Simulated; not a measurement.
# Smallest direct gap on the k points sampled of 1T (CdI2-type) SnSe₂ at several levels of theory

No measured value is used here.

```tsv
level (code)	value (eV)	cell (Å³/atom)
PBEsol+SOC	0.95	25.74
PBE-D3(BJ)	0.83	25.57
r²SCANh	1.97	27.70
G0W0@PBEsol	1.66	25.74
```

At these levels the smallest gap is indirect and lower: PBEsol+SOC 0.41, PBE-D3(BJ) 0.35, r²SCANh 1.49, G0W0@PBEsol 1.06 eV. Computed values are for a static lattice. Spin–orbit coupling is included only where a level's name says +SOC; with heavier elements it mostly lowers gaps and can invert bands.  r²SCANh: the cell comes from a level without a dispersion term, which matters for the spacing of layers, chains or molecules. G0W0@PBEsol: filled d or f shells below the valence bands can shift G0W0 gaps through exchange with them, which wasn't tested here. G0W0@PBEsol: the correction to the complete basis was taken at k points off the band edges. Values are at the measured cell (atoms relaxed with PBEsol); PBE-D3(BJ) at the level's own equilibrium cell; r²SCANh at the level's own equilibrium cell. K meshes differ between the levels. The program's density-functional and Hartree–Fock values are scalar-relativistic unless marked +SOC, with PAW data made under PBE.

The program is a quantum-chemistry and plane-wave code.
